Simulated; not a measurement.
Reaction (formal exchange of groups at a C–C bond): `C=C/C=C/C#N` + `C#N` → `N#C/C=C/C#N` + `C=C`

Gas-phase electronic energies from the program, PBE0-D4/def2-TZVP geometries. CCSD(T)/CBS is the MP2 limit (def2-TZVPP, def2-QZVPP) plus CCSD(T) − MP2 in def2-TZVPP, frozen cores. This one scheme is used for every species. Double bonds are as drawn, so ΔE can hold a change between cis and trans. One conformer a species, not always the lowest.

```
         level  ΔE (eV)
   HF/def2-SVP     0.16
MP2/def2-QZVPP     0.19
```

(1) What does CCSD(T)/CBS give? (An estimate is asked.)

Largest T1 diagnostic among the species: 0.014.

Answers

(1) The calculation gave: +0.19 eV. The listed levels differ from it by -0.03, 0.00 eV.

At CCSD(T), def2-SVP lies −0.03 eV from the extrapolated value and def2-TZVPP −0.02 eV. From BLYP to BHLYP (50 % exact exchange), in def2-TZVPP and without D4, ΔE moves by +0.05 eV. Leaving LDA and LC-ωPBE aside and taking each functional with its dispersion term where it has one, the values, not all of them listed here, spread over 0.04 eV, from BLYP-D4 to r2SCAN0-D4. LDA lies +0.05 eV from PBE without D4.

CCSD(T)/CBS has its own doubt, a few kJ/mol and more with outer-core shells, so smaller differences from it don't rank the levels.

Wall-clock times of runs on species here (3 to 11 atoms): BLYP-D4/def2-TZVPP single point (4 runs), 0.3 to 1.5 s each; PBE0-D4/def2-TZVP vibrational analysis (4 runs), 3.6 to 84 s each. They ran on 2 to 4 threads of various AMD EPYC, Arm Neoverse and Intel Xeon processors (where recorded). Some hosts were shared, and the program was a development build.
